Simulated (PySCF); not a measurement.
Lewis adducts of In(Cl)3. All species are isolated molecules in the gas phase. One relaxed conformer stands for each flexible species; it need not be the lowest. Strings in code marks are SMILES.

All values below come from PBE-D3(BJ)/def2-TZVP // B3LYP-D3(BJ)/def2-SVP (PySCF). Excitations are Tamm–Dancoff values on a coarser integration grid. The basis has no diffuse functions, so Rydberg states are missing or too high.

A: free Lewis acid (`[Cl][In]([Cl])[Cl]`)
B: adduct with CH3CN ([In(Cl)3(CH3CN)])
C: adduct with N(CH3)3 ([In(Cl)3(N(CH3)3)])
D: adduct with CH3OH
E: adduct with pyridine ([In(Cl)3(pyridine)])
F: free base O(CH3)2

Q: Which member has the highest T1 excitation (TDA)?

A: F (6.23 eV); next is C (4.31 eV).
